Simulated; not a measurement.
# PH4 (doublet): inputs that go wrong at distance P1–H2 = 2.864 Å

1 input is run for PH4 (doublet) as typed; the log has to tell whether the result can be used and what must change.

Program: an electronic-structure code, Gaussian basis. Level of theory: the settings change from run to run. These are calculated values, not measurements.

15 further runs of the same task are left out: 11 that didn't finish, 4 set aside as unsound or not needed.

## 1. The system

The geometry derives from a PBE0/def2-TZVP stationary point (not a proven minimum). One bond is set to the value named and the two fragments are kept rigid.

5 atoms, charge 0, spin multiplicity 2.

Atoms are counted from 1 here; the program's logs count them from 0.

Bond lengths: P1–H3 1.410 Å, P1–H4 1.410 Å, P1–H5 1.519 Å. Angles: H3–P1–H4 99.8°, H3–P1–H5 92.8°, H4–P1–H5 92.8°.

## 2. Input 1

in.yaml

```yaml
crystal:
  periodic: [false, false, false]
  atoms:
    - {symbol: P, position_ang: [0.042671, 0.000000, 0.038612]}
    - {symbol: H, position_ang: [0.261275, 0.000000, -2.817033]}
    - {symbol: H, position_ang: [-0.865586, 1.078238, 0.038612]}
    - {symbol: H, position_ang: [-0.865586, -1.078238, 0.038612]}
    - {symbol: H, position_ang: [0.158621, 0.000000, 1.553280]}
basis:
  gaussian: {orbitals: def2-SVP}
magnetization: {spin_polarized: false, initial_magnetization: 1}
correlation: {method: qcisd_t, electrons: all}
```

Started as:

```bash
dft run in.yaml --threads 1 --pin off --events-out ev --progress --plain --max-ram 2393MiB
```

Log:

```text
Error: YAML parse error: error: line 12 column 23: unknown variant `qcisd_t`, expected one of mp2, rpa, ccsd, ccsd_t, bccd, bccd_t, ccsdt, ccsdt_q, ccsdt_q_b, ccsdtq, fci, sc_nevpt2, fic_nevpt4_sd, fic_mrcisd_q, fic_mrcisd_q_relaxed
  --> <input>:12:23
   |
10 |   gaussian: {orbitals: def2-SVP}
11 | magnetization: {spin_polarized: false, initial_magnetization: 1}
12 | correlation: {method: qcisd_t, electrons: all}
   |                       ^ unknown variant `qcisd_t`, expected one of mp2, rpa, ccsd, ccsd_t, bccd, bccd_t, ccsdt, ccsdt_q, ccsdt_q_b, ccsdtq, fci, sc_nevpt2, fic_nevpt4_sd, fic_mrcisd_q, fic_mrcisd_q_relaxed
```

Wall time 0.03 s (1 thread of Intel Xeon Platinum 8259CL at 2.50GHz, shared host).

What is wrong: The run was refused. The method's name isn't one that the program knows. Fix: name one from the list in the message.

## 3. How the runs ended

```
input               level    ended                                               cause    time
    1  'qcisd_t'/def2-SVP  refused  the method's name isn't one that the program knows  0.03 s
```

1 refused.
